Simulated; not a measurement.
Antifluorite Mg₂Si was calculated with r²SCAN0 (plane waves, PAW).

Run with plane-wave cutoff 520 eV, 8×8×8 k mesh, Fermi–Dirac smearing 0.01 eV, scalar-relativistic PAW data made under PBE.

Computed at the level's own relaxed cell.

```yaml
crystal:
  lattice:
    - [0.00000, 3.16170, 3.16170]
    - [3.16170, 0.00000, 3.16170]
    - [3.16170, 3.16170, 0.00000]
  atoms:
    - { symbol: Mg, position: [0.25000, 0.25000, 0.25000] }
    - { symbol: Mg, position: [0.75000, 0.75000, 0.75000] }
    - { symbol: Si, position: [0.00000, 0.00000, 0.00000] }
```

Question: List the 5 lowest band energies at Γ above −25 eV (eV, relative to the valence band maximum), grouping those that round alike.

Answer: At Γ: -10.66, 0.00 (×3), 3.48.

Note: the run warned that its exchange threshold was loose for the stress.
